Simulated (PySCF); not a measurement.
# Structure from NMR data

Molecular formula: C4H4O2. Simulated spectra:

¹H NMR (400 MHz, computed): δ 3.92 (s, 3H), 2.20 (s, 1H).

¹³C{¹H} NMR (computed): δ 159.9 (C), 82.0 (CH), 79.6 (C), 54.0 (CH3).

One conformer, non-relativistic Hamiltonian, fast rotation and ring inversion assumed for equivalent nuclei, no solvent model. GFN2-xTB structure; spin–spin couplings from B3LYP/pcJ-1 (without the spin–dipole term); PBE0/pcSseg-1 with gauge-including orbitals; PySCF 2.14.0 with density-fitted response routines.

Shifts are taken against calculated references (same method and geometry level): ¹H (σref 31.72) and ¹³C (σref 186.93) against TMS.

**Question.** Which candidate is it?
A. C1=COC=CO1
B. O=C1CC=CO1
C. C#CC(=O)OC
D. O=C1C=CCO1

**Answer.** C. 

1. Rings plus π bonds: 3 (no ring in the answer).
2. 4 carbon signals for 4 carbons: no two carbons are equivalent.
3. Carbon types of the structure: 2 × C, 1 × CH, 1 × CH3, which accounts for all hydrogens.
4. δC 159.9: ester carbonyl carbon; lone-pair donation from the attached heteroatom keeps it upfield of a ketone carbonyl.
5. δC 82.0: terminal alkyne carbon; sp carbons lie upfield of alkene carbons because the cylindrical π system leaves one tensor component strongly shielded.
6. δC 79.6: alkyne carbon; the triple bond shields along its axis, which puts it between sp3 and sp2 carbons.
7. δC 54.0: methyl carbon bonded to O; deshielded by the electronegative neighbour.
8. δH 2.20: hydrogen on a terminal alkyne carbon; it lies on the axis of the triple bond, in its shielding cone.

The others: O=C1C=CCO1 would give 3 signals for carbon-bound and other non-exchanging H, not 2; C1=COC=CO1 would give 1 carbon signal, not 4; O=C1CC=CO1 would give 3 signals for carbon-bound and other non-exchanging H, not 2.

Shifts are as computed. Against solution values, carbons near 30 ppm lie about +3 ppm off and those near 130 ppm about +5 ppm. Of 1211 compounds with measured shifts, 218 miss one by over three times the rms of a fit or turn the order of signals round; such compounds aren't used in these exercises.

Wall time of the runs with 10 atoms in the input: PBE0/pcSseg-1 NMR shielding (4 runs), 7.7 to 10 s each; B3LYP/pcJ-1 indirect spin-spin coupling, 18 s. They ran on one thread (processor not recorded). The times give a sense of scale, and aren't a controlled comparison.
